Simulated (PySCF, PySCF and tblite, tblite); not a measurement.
# C₅H₈O: conformers and averaged spectra

Which conformers does C₅H₈O (`C/C=C/C(C)=O`) populate, and what do their averaged NMR parameters look like?

Programs: PySCF 2.14.0 with density-fitted response routines of our own, and tblite 0.8.0. All values are computed, except where a source is named. Atoms count from 0 throughout.

## Step 1: The starting structure

14 atoms, charge 0, multiplicity 1; geometry from: MMFF94s geometry.

Bonds of the start (Å): C0–C1 1.50, C0–H6 1.09, C0–H7 1.09, C0–H8 1.09, C1–C2 1.32, C1–H9 1.10, C2–C3 1.49, C2–H10 1.09, C3–C4 1.50, C3–O5 1.24, C4–H11 1.10, C4–H12 1.09, C4–H13 1.09.

## Step 2: GFN2-xTB relaxation, conformer 1

The job: settings as JSON, then the geometry in Å.

```
{"job": {"xc": "GFN2-xTB", "basis": "xTB", "kind": "relax"}, "charge": 0, "multiplicity": 1}
C      2.524500     0.345800    -0.192500
C      1.185300    -0.061800     0.345300
C      0.038600     0.076400    -0.297700
C     -1.256900    -0.352300     0.306000
C     -2.507300    -0.166400    -0.494300
O     -1.304100    -0.839500     1.442700
H      2.976500     1.093200     0.464900
H      2.438300     0.791500    -1.187000
H      3.186400    -0.520900    -0.252100
H      1.193000    -0.512800     1.353800
H     -0.018700     0.517300    -1.292000
H     -2.275100    -0.031500    -1.559100
H     -3.141800    -1.052200    -0.399600
H     -3.039300     0.712700    -0.137800
```

Started as:

```
OMP_NUM_THREADS=1 python ens_run.py task.json out
```

One launch serves the whole session.

The log of the run:

```text
step      E/eV     max force
  0    -511.82437    1.941
  1    -511.84282    2.035
  2    -511.87822    0.264
  3    -511.88270    0.212
  4    -511.88827    0.150
  5    -511.88932    0.081
  6    -511.88996    0.079
  7    -511.89049    0.056
  8    -511.89075    0.053
  9    -511.89105    0.044
 10    -511.89141    0.053
 11    -511.89175    0.062
 12    -511.89197    0.038
 13    -511.89197    0.038
 14    -511.89205    0.031
 15    -511.89224    0.025
 16    -511.89228    0.021
 17    -511.89239    0.029
 18    -511.89248    0.040
 19    -511.89262    0.028
 20    -511.89276    0.031
 21    -511.89294    0.042
 22    -511.89324    0.062
 23    -511.89374    0.087
 24    -511.89451    0.102
 25    -511.89539    0.114
 26    -511.89644    0.128
 27    -511.89766    0.129
 28    -511.89881    0.128
 29    -511.90029    0.124
 30    -511.90135    0.179
 31    -511.90312    0.095
 32    -511.90431    0.077
 33    -511.90555    0.082
 34    -511.90606    0.083
 35    -511.90728    0.077
 36    -511.90844    0.087
 37    -511.90915    0.091
 38    -511.91008    0.112
 39    -511.91163    0.114
 40    -511.91304    0.083
 41    -511.91418    0.105
 42    -511.91508    0.094
 43    -511.91624    0.099
 44    -511.91675    0.106
 45    -511.91753    0.079
 46    -511.91799    0.062
 47    -511.91887    0.066
 48    -511.91944    0.065
 49    -511.91995    0.054
 50    -511.92022    0.047
 51    -511.92050    0.044
 52    -511.92078    0.042
 53    -511.92100    0.035
 54    -511.92113    0.026
 55    -511.92123    0.027
 56    -511.92136    0.030
 57    -511.92149    0.029
 58    -511.92156    0.021
 59    -511.92159    0.013
 60    -511.92161    0.010
 61    -511.92162    0.009
 62    -511.92164    0.010
 63    -511.92165    0.010
 64    -511.92166    0.010
 65    -511.92168    0.011
 66    -511.92171    0.012
 67    -511.92174    0.013
 68    -511.92177    0.012
 69    -511.92180    0.012
 70    -511.92183    0.014
 71    -511.92186    0.013
 72    -511.92188    0.012
 73    -511.92190    0.009
 74    -511.92192    0.009
 75    -511.92193    0.009
 76    -511.92194    0.008
 77    -511.92195    0.007
 78    -511.92196    0.008
 79    -511.92196    0.007
 80    -511.92197    0.006
 81    -511.92197    0.007
 82    -511.92198    0.005
 83    -511.92198    0.005
 84    -511.92199    0.006
 85    -511.92199    0.009
 86    -511.92200    0.009
 87    -511.92200    0.005
 88    -511.92201    0.004
 89    -511.92201    0.005
 90    -511.92201    0.007
 91    -511.92202    0.008
 92    -511.92202    0.006
 93    -511.92203    0.007
 94    -511.92203    0.006
 95    -511.92204    0.005
 96    -511.92204    0.004
```

Hardware: 1 thread of Arm Neoverse V2, shared host.

The energy fell by 0.098 eV, and the atoms moved 0.32 Å (root mean square).

GFN2-xTB relaxation, conformer 2:

The job: settings as JSON, then the geometry in Å.

```
{"job": {"xc": "GFN2-xTB", "basis": "xTB", "kind": "relax"}, "charge": 0, "multiplicity": 1}
C      2.267300    -0.686500     0.172200
C      0.783400    -0.431000     0.053300
C      0.272600     0.770000    -0.181600
C     -1.193600     1.069900    -0.310600
C     -2.192800    -0.053800    -0.130400
O     -1.551800     2.217400    -0.535300
H      2.571100    -1.409900    -0.584600
H      2.500900    -1.083700     1.166300
H      2.850800     0.225600     0.029800
H      0.151300    -1.309400     0.202500
H      0.893500     1.644500    -0.321700
H     -2.115200    -0.488800     0.864000
H     -3.207900     0.350700    -0.246500
H     -2.030400    -0.815500    -0.907600
```

The log of the run:

```text
step      E/eV     max force
  0    -511.81826    1.148
  1    -511.84292    0.908
  2    -511.85507    0.332
  3    -511.86090    0.182
  4    -511.86368    0.169
  5    -511.86457    0.095
  6    -511.86563    0.121
  7    -511.86651    0.063
  8    -511.86675    0.042
  9    -511.86722    0.073
 10    -511.86762    0.090
 11    -511.86797    0.066
 12    -511.86820    0.052
 13    -511.86842    0.060
 14    -511.86866    0.077
 15    -511.86886    0.052
 16    -511.86898    0.022
 17    -511.86898    0.022
 18    -511.86903    0.018
 19    -511.86915    0.028
 20    -511.86916    0.016
 21    -511.86919    0.032
 22    -511.86925    0.040
 23    -511.86928    0.028
 24    -511.86931    0.013
 25    -511.86935    0.035
 26    -511.86941    0.051
 27    -511.86947    0.045
 28    -511.86952    0.021
 29    -511.86956    0.015
 30    -511.86959    0.026
 31    -511.86961    0.026
 32    -511.86963    0.014
 33    -511.86964    0.008
 34    -511.86965    0.009
 35    -511.86965    0.007
 36    -511.86966    0.003
```

Hardware: 1 thread of Arm Neoverse V2, shared host.

Gain 0.051 eV; displacement 0.03 Å root mean square.

## Step 3: Shieldings, conformer 1: PBE0/pcSseg-1 in chloroform

The job: settings as JSON, then the geometry in Å.

```
{"job": {"xc": "PBE0", "basis": "pcSseg-1", "solvent": "chloroform", "kind": "nmr", "pop": true}, "charge": 0, "multiplicity": 1}
C      2.486506     0.419525    -0.169558
C      1.186233    -0.094009     0.326667
C      0.008349     0.076255    -0.272464
C     -1.233359    -0.471556     0.299524
C     -2.476421    -0.165421    -0.501743
O     -1.260472    -1.114513     1.325788
H      2.927219     1.087379     0.570452
H      2.371068     0.955119    -1.108837
H      3.181300    -0.407799    -0.312485
H      1.208565    -0.651918     1.254868
H     -0.076052     0.625486    -1.199791
H     -2.376589    -0.582004    -1.502217
H     -3.351091    -0.589390    -0.016442
H     -2.595932     0.912373    -0.593210
```

The log of the run:

```text
coarse grid: 11480 points
cycle   1  E = -270.0421934544  dE =  7.341e-01  |g| = 7.786e-01  |ddm| = 3.261e+00
cycle   2  E = -269.7674268547  dE =  2.748e-01  |g| = 1.434e+00  |ddm| = 2.484e+00
cycle   3  E = -270.1574542869  dE = -3.900e-01  |g| = 1.646e-01  |ddm| = 1.908e+00
cycle   4  E = -270.1636952337  dE = -6.241e-03  |g| = 3.929e-02  |ddm| = 1.588e-01
cycle   5  E = -270.1640407606  dE = -3.455e-04  |g| = 9.229e-03  |ddm| = 3.705e-02
cycle   6  E = -270.1640576808  dE = -1.692e-05  |g| = 3.620e-03  |ddm| = 8.054e-03
cycle   7  E = -270.1640604164  dE = -2.736e-06  |g| = 1.310e-03  |ddm| = 3.202e-03
final grid: 110224 points
cycle   8  E = -270.2102610146  dE = -1.525e-05  |g| = 1.203e-02  |ddm| = 2.515e-02
cycle   9  E = -270.2102018990  dE =  5.912e-05  |g| = 2.137e-02  |ddm| = 2.798e-02
cycle  10  E = -270.2102905568  dE = -8.866e-05  |g| = 2.175e-03  |ddm| = 1.987e-02
cycle  11  E = -270.2102915221  dE = -9.653e-07  |g| = 2.531e-04  |ddm| = 1.725e-03
cycle  12  E = -270.2102915330  dE = -1.094e-08  |g| = 1.515e-04  |ddm| = 3.227e-04
cycle  13  E = -270.2102915387  dE = -5.616e-09  |g| = 2.331e-05  |ddm| = 1.252e-04
cycle  14  E = -270.2102915388  dE = -1.230e-10  |g| = 5.285e-06  |ddm| = 2.490e-05
converged SCF energy = -270.2102915388

GIAO shielding tensors (ppm)
atom      isotropic    diamagn.    paramagn.     s11        s22        s33       span
  0 C      164.985     248.300     -83.315    148.952    161.197    184.807     35.855
  1 C       30.659     257.032    -226.374    -85.836      5.119    172.693    258.530
  2 C       52.971     261.149    -208.178    -52.980     82.270    129.624    182.604
  3 C      -15.658     247.828    -263.486    -98.479    -53.492    104.997    203.476
  4 C      152.960     251.920     -98.960    133.033    135.715    190.132     57.099
  5 O     -245.861     404.241    -650.103   -761.213   -343.690    367.319   1128.533
  6 H       29.459      27.936       1.522     25.891     27.108     35.377      9.486
  7 H       29.662      30.032      -0.370     25.682     29.164     34.140      8.458
  8 H       29.464      27.770       1.693     25.854     27.153     35.384      9.529
  9 H       24.224      33.571      -9.347     22.062     22.698     27.913      5.850
 10 H       25.200      35.398     -10.198     20.748     24.318     30.534      9.786
 11 H       29.223      29.419      -0.196     26.266     28.699     32.704      6.438
 12 H       29.826      28.207       1.619     26.555     28.317     34.606      8.051
 13 H       29.225      29.643      -0.419     26.253     28.763     32.657      6.404
```

Wall time 14 s (1 thread of Arm Neoverse V2, shared host); peak memory 0.78 GiB.

Key values: HOMO -7.30 eV, LUMO -1.36 eV; dipole 3.82 D.

## Step 4: Single-point energy, conformer 1: CAM-B3LYP/def2-TZVP in chloroform

Changed since step 3:

```diff
@@ -1,2 +1,2 @@
-{"job": {"xc": "PBE0", "basis": "pcSseg-1", "solvent": "chloroform", "kind": "nmr", "pop": true}, "charge": 0, "multiplicity": 1}
+{"job": {"xc": "CAM-B3LYP", "basis": "def2-TZVP", "solvent": "chloroform", "kind": "sp"}, "charge": 0, "multiplicity": 1}
 C      2.486506     0.419525    -0.169558
```

The log of the run:

```text
coarse grid: 11480 points
cycle   1  E = -270.3954269810  dE =  8.717e-01  |g| = 8.354e-01  |ddm| = 2.786e+00
cycle   2  E = -270.2146829752  dE =  1.807e-01  |g| = 1.343e+00  |ddm| = 4.020e+00
cycle   3  E = -270.5297232534  dE = -3.150e-01  |g| = 9.372e-02  |ddm| = 3.039e+00
cycle   4  E = -270.5315614125  dE = -1.838e-03  |g| = 4.109e-02  |ddm| = 9.922e-02
cycle   5  E = -270.5319567661  dE = -3.954e-04  |g| = 7.943e-03  |ddm| = 4.748e-02
cycle   6  E = -270.5319715511  dE = -1.479e-05  |g| = 3.718e-03  |ddm| = 1.499e-02
cycle   7  E = -270.5319759082  dE = -4.357e-06  |g| = 1.310e-03  |ddm| = 8.174e-03
final grid: 110224 points
cycle   8  E = -270.5265898047  dE = -3.997e-05  |g| = 4.671e-03  |ddm| = 5.521e-02
cycle   9  E = -270.5265895853  dE =  2.194e-07  |g| = 5.026e-03  |ddm| = 6.630e-03
cycle  10  E = -270.5265946956  dE = -5.110e-06  |g| = 1.000e-03  |ddm| = 5.470e-03
cycle  11  E = -270.5265948560  dE = -1.605e-07  |g| = 2.391e-04  |ddm| = 1.100e-03
cycle  12  E = -270.5265948667  dE = -1.068e-08  |g| = 1.037e-04  |ddm| = 6.926e-04
cycle  13  E = -270.5265948693  dE = -2.607e-09  |g| = 1.840e-05  |ddm| = 1.817e-04
cycle  14  E = -270.5265948695  dE = -2.059e-10  |g| = 9.507e-06  |ddm| = 1.184e-04
converged SCF energy = -270.5265948695
```

Run time: 18 s. Hardware: 1 thread of Arm Neoverse V2, shared host; peak memory 0.89 GiB.

Key values: HOMO -8.75 eV, LUMO -0.21 eV; dipole 3.90 D.

## Step 5: Shieldings, conformer 2: PBE0/pcSseg-1 in chloroform

The job: settings as JSON, then the geometry in Å.

```
{"job": {"xc": "PBE0", "basis": "pcSseg-1", "solvent": "chloroform", "kind": "nmr", "pop": false}, "charge": 0, "multiplicity": 1}
C      2.237109    -0.682000     0.171144
C      0.777973    -0.420349     0.059620
C      0.247816     0.775704    -0.186985
C     -1.185947     1.087033    -0.306340
C     -2.165296    -0.050960    -0.134477
O     -1.558323     2.217590    -0.535276
H      2.540681    -1.419964    -0.571386
H      2.466284    -1.097899     1.152264
H      2.815799     0.226294     0.026352
H      0.145450    -1.287613     0.194821
H      0.892558     1.635368    -0.320497
H     -2.054560    -0.494531     0.852206
H     -3.177710     0.327828    -0.246906
H     -1.982514    -0.816975    -0.884450
```

The log of the run:

```text
coarse grid: 11480 points
cycle   1  E = -270.0414757051  dE =  7.323e-01  |g| = 7.762e-01  |ddm| = 3.283e+00
cycle   2  E = -269.7728536061  dE =  2.686e-01  |g| = 1.421e+00  |ddm| = 2.222e+00
cycle   3  E = -270.1562587621  dE = -3.834e-01  |g| = 1.645e-01  |ddm| = 1.697e+00
cycle   4  E = -270.1625494081  dE = -6.291e-03  |g| = 3.945e-02  |ddm| = 1.603e-01
cycle   5  E = -270.1629010218  dE = -3.516e-04  |g| = 8.063e-03  |ddm| = 3.859e-02
cycle   6  E = -270.1629142911  dE = -1.327e-05  |g| = 3.169e-03  |ddm| = 7.911e-03
cycle   7  E = -270.1629163355  dE = -2.044e-06  |g| = 1.120e-03  |ddm| = 3.708e-03
final grid: 110224 points
cycle   8  E = -270.2098393771  dE = -2.767e-05  |g| = 1.182e-02  |ddm| = 3.510e-02
cycle   9  E = -270.2097804645  dE =  5.891e-05  |g| = 2.131e-02  |ddm| = 2.574e-02
cycle  10  E = -270.2098675343  dE = -8.707e-05  |g| = 2.175e-03  |ddm| = 1.804e-02
cycle  11  E = -270.2098685092  dE = -9.749e-07  |g| = 1.370e-04  |ddm| = 1.672e-03
cycle  12  E = -270.2098685128  dE = -3.618e-09  |g| = 6.491e-05  |ddm| = 2.069e-04
cycle  13  E = -270.2098685138  dE = -9.606e-10  |g| = 1.173e-05  |ddm| = 5.998e-05
converged SCF energy = -270.2098685138

GIAO shielding tensors (ppm)
atom      isotropic    diamagn.    paramagn.     s11        s22        s33       span
  0 C      163.829     247.800     -83.971    149.977    158.000    183.510     33.534
  1 C       28.800     258.975    -230.176    -90.789     13.995    163.194    253.983
  2 C       47.522     257.669    -210.147    -42.317     66.592    118.290    160.607
  3 C      -17.760     249.075    -266.835    -97.458    -58.538    102.715    200.173
  4 C      159.004     252.244     -93.240    141.609    145.550    189.853     48.244
  5 O     -301.773     400.109    -701.882   -868.343   -355.021    318.045   1186.388
  6 H       29.434      28.094       1.340     25.809     27.306     35.186      9.377
  7 H       29.434      28.205       1.229     25.808     27.309     35.186      9.378
  8 H       29.649      29.507       0.142     25.889     28.783     34.275      8.385
  9 H       24.465      34.655     -10.190     21.436     23.179     28.780      7.344
 10 H       25.552      33.791      -8.238     23.087     24.212     29.359      6.272
 11 H       29.082      30.695      -1.613     25.458     29.378     32.410      6.952
 12 H       29.829      28.215       1.613     26.640     28.291     34.556      7.916
 13 H       29.085      30.549      -1.464     25.468     29.367     32.422      6.954
```

Wall time 12 s (1 thread of Arm Neoverse V2, shared host); peak memory 0.81 GiB.

This run: HOMO -7.32 eV, LUMO -1.39 eV; dipole 4.92 D.

## Step 6: Single-point energy, conformer 2: CAM-B3LYP/def2-TZVP in chloroform

Changed since step 5:

```diff
@@ -1,2 +1,2 @@
-{"job": {"xc": "PBE0", "basis": "pcSseg-1", "solvent": "chloroform", "kind": "nmr", "pop": false}, "charge": 0, "multiplicity": 1}
+{"job": {"xc": "CAM-B3LYP", "basis": "def2-TZVP", "solvent": "chloroform", "kind": "sp"}, "charge": 0, "multiplicity": 1}
 C      2.237109    -0.682000     0.171144
```

The log of the run:

```text
coarse grid: 11480 points
cycle   1  E = -270.3956955799  dE =  8.696e-01  |g| = 8.321e-01  |ddm| = 2.762e+00
cycle   2  E = -270.2155856786  dE =  1.801e-01  |g| = 1.338e+00  |ddm| = 3.338e+00
cycle   3  E = -270.5293574023  dE = -3.138e-01  |g| = 9.357e-02  |ddm| = 2.530e+00
cycle   4  E = -270.5312183598  dE = -1.861e-03  |g| = 4.111e-02  |ddm| = 9.648e-02
cycle   5  E = -270.5316208713  dE = -4.025e-04  |g| = 6.341e-03  |ddm| = 4.858e-02
cycle   6  E = -270.5316331849  dE = -1.231e-05  |g| = 2.724e-03  |ddm| = 1.440e-02
cycle   7  E = -270.5316356439  dE = -2.459e-06  |g| = 1.178e-03  |ddm| = 7.768e-03
final grid: 110224 points
cycle   8  E = -270.5267218056  dE = -4.639e-05  |g| = 4.733e-03  |ddm| = 5.555e-02
cycle   9  E = -270.5267218972  dE = -9.161e-08  |g| = 4.912e-03  |ddm| = 7.940e-03
cycle  10  E = -270.5267269109  dE = -5.014e-06  |g| = 1.064e-03  |ddm| = 4.316e-03
cycle  11  E = -270.5267270930  dE = -1.821e-07  |g| = 2.571e-04  |ddm| = 1.183e-03
cycle  12  E = -270.5267271043  dE = -1.132e-08  |g| = 1.029e-04  |ddm| = 5.321e-04
cycle  13  E = -270.5267271068  dE = -2.455e-09  |g| = 1.813e-05  |ddm| = 1.183e-04
cycle  14  E = -270.5267271069  dE = -1.234e-10  |g| = 6.950e-06  |ddm| = 5.913e-05
converged SCF energy = -270.5267271069
```

It took 18 s on 1 thread of Arm Neoverse V2, shared host; peak memory 0.89 GiB.

This run: HOMO -8.80 eV, LUMO -0.22 eV; dipole 5.03 D.

## Step 7: Excited states, conformer 1: B3LYP/def2-SVPD in chloroform

The job: settings as JSON, then the geometry in Å.

```
{"job": {"xc": "B3LYP", "basis": "def2-SVPD", "nstates": 6, "ntriplets": 0, "solvent": "chloroform", "kind": "uv"}, "charge": 0, "multiplicity": 1}
C      2.486506     0.419525    -0.169558
C      1.186233    -0.094009     0.326667
C      0.008349     0.076255    -0.272464
C     -1.233359    -0.471556     0.299524
C     -2.476421    -0.165421    -0.501743
O     -1.260472    -1.114513     1.325788
H      2.927219     1.087379     0.570452
H      2.371068     0.955119    -1.108837
H      3.181300    -0.407799    -0.312485
H      1.208565    -0.651918     1.254868
H     -0.076052     0.625486    -1.199791
H     -2.376589    -0.582004    -1.502217
H     -3.351091    -0.589390    -0.016442
H     -2.595932     0.912373    -0.593210
```

The log of the run:

```text
coarse grid: 11480 points
cycle   1  E = -270.1887197946  dE =  6.580e-01  |g| = 8.091e-01  |ddm| = 6.310e+00
cycle   2  E = -269.7834400560  dE =  4.053e-01  |g| = 1.630e+00  |ddm| = 3.218e+00
cycle   3  E = -270.3161875202  dE = -5.327e-01  |g| = 2.027e-01  |ddm| = 2.293e+00
cycle   4  E = -270.3258600777  dE = -9.673e-03  |g| = 4.879e-02  |ddm| = 3.608e-01
cycle   5  E = -270.3264317374  dE = -5.717e-04  |g| = 8.267e-03  |ddm| = 8.806e-02
cycle   6  E = -270.3264458754  dE = -1.414e-05  |g| = 3.360e-03  |ddm| = 2.205e-02
cycle   7  E = -270.3264484269  dE = -2.552e-06  |g| = 1.112e-03  |ddm| = 7.204e-03
final grid: 110224 points
cycle   8  E = -270.3838056105  dE = -3.664e-05  |g| = 5.854e-03  |ddm| = 1.450e-01
cycle   9  E = -270.3837944072  dE =  1.120e-05  |g| = 9.432e-03  |ddm| = 2.246e-02
cycle  10  E = -270.3838131960  dE = -1.879e-05  |g| = 1.966e-03  |ddm| = 1.209e-02
cycle  11  E = -270.3838139594  dE = -7.634e-07  |g| = 1.014e-04  |ddm| = 2.332e-03
cycle  12  E = -270.3838139600  dE = -6.139e-10  |g| = 9.079e-05  |ddm| = 3.844e-04
cycle  13  E = -270.3838139620  dE = -2.025e-09  |g| = 2.342e-05  |ddm| = 1.736e-04
cycle  14  E = -270.3838139621  dE = -1.385e-10  |g| = 5.758e-06  |ddm| = 4.963e-05
converged SCF energy = -270.3838139621

Static polarisability (au): isotropic 82.621, principal 57.096 79.125 111.642

Singlet excitations
state   eV       nm        f      main configurations
  1   3.8742    320.0   0.00019   H->L 0.98
  2   5.4796    226.3   0.43591   H-1->L 0.96
  3   6.8091    182.1   0.04077   H->L+1 0.93
  4   6.9248    179.0   0.00016   H-2->L 0.95
  5   7.0439    176.0   0.00036   H->L+3 0.90
  6   7.1673    173.0   0.00681   H-1->L+1 0.98
```

Wall time 23 s (1 thread of Arm Neoverse V2, shared host); peak memory 0.89 GiB.

Key values: HOMO -7.10 eV, LUMO -1.68 eV; dipole 4.03 D; S1 3.87 eV.

## Step 8: Excited states, conformer 2: B3LYP/def2-SVPD in chloroform

The job: settings as JSON, then the geometry in Å.

```
{"job": {"xc": "B3LYP", "basis": "def2-SVPD", "nstates": 6, "ntriplets": 0, "solvent": "chloroform", "kind": "uv"}, "charge": 0, "multiplicity": 1}
C      2.237109    -0.682000     0.171144
C      0.777973    -0.420349     0.059620
C      0.247816     0.775704    -0.186985
C     -1.185947     1.087033    -0.306340
C     -2.165296    -0.050960    -0.134477
O     -1.558323     2.217590    -0.535276
H      2.540681    -1.419964    -0.571386
H      2.466284    -1.097899     1.152264
H      2.815799     0.226294     0.026352
H      0.145450    -1.287613     0.194821
H      0.892558     1.635368    -0.320497
H     -2.054560    -0.494531     0.852206
H     -3.177710     0.327828    -0.246906
H     -1.982514    -0.816975    -0.884450
```

The log of the run:

```text
coarse grid: 11480 points
cycle   1  E = -270.1894754043  dE =  6.547e-01  |g| = 8.054e-01  |ddm| = 7.082e+00
cycle   2  E = -269.7875007573  dE =  4.020e-01  |g| = 1.620e+00  |ddm| = 3.671e+00
cycle   3  E = -270.3159105786  dE = -5.284e-01  |g| = 2.044e-01  |ddm| = 2.757e+00
cycle   4  E = -270.3257669567  dE = -9.856e-03  |g| = 5.082e-02  |ddm| = 4.075e-01
cycle   5  E = -270.3263577464  dE = -5.908e-04  |g| = 1.418e-02  |ddm| = 9.793e-02
cycle   6  E = -270.3264030777  dE = -4.533e-05  |g| = 5.411e-03  |ddm| = 3.056e-02
cycle   7  E = -270.3264102843  dE = -7.207e-06  |g| = 1.251e-03  |ddm| = 8.936e-03
final grid: 110224 points
cycle   8  E = -270.3844714260  dE = -4.803e-05  |g| = 6.018e-03  |ddm| = 1.793e-01
cycle   9  E = -270.3844592041  dE =  1.222e-05  |g| = 9.778e-03  |ddm| = 2.484e-02
cycle  10  E = -270.3844793942  dE = -2.019e-05  |g| = 2.061e-03  |ddm| = 1.407e-02
cycle  11  E = -270.3844802345  dE = -8.403e-07  |g| = 1.030e-04  |ddm| = 2.674e-03
cycle  12  E = -270.3844802367  dE = -2.196e-09  |g| = 5.375e-05  |ddm| = 5.358e-04
cycle  13  E = -270.3844802373  dE = -6.763e-10  |g| = 1.324e-05  |ddm| = 1.346e-04
converged SCF energy = -270.3844802373

Static polarisability (au): isotropic 83.434, principal 56.891 77.410 116.000

Singlet excitations
state   eV       nm        f      main configurations
  1   3.9084    317.2   0.00033   H->L 0.98
  2   5.6651    218.9   0.52940   H-1->L 0.95
  3   6.8860    180.1   0.03222   H->L+1 0.92
  4   6.9661    178.0   0.00001   H-2->L 0.81, H->L+3 0.14
  5   7.1411    173.6   0.00011   H->L+3 0.81, H-2->L 0.16
  6   7.2685    170.6   0.00557   H-1->L+1 0.98
```

It took 22 s on 1 thread of Arm Neoverse V2, shared host; peak memory 0.89 GiB.

Key values: HOMO -7.15 eV, LUMO -1.68 eV; dipole 5.19 D; S1 3.91 eV.

(Part 1 of 2 ends here.)
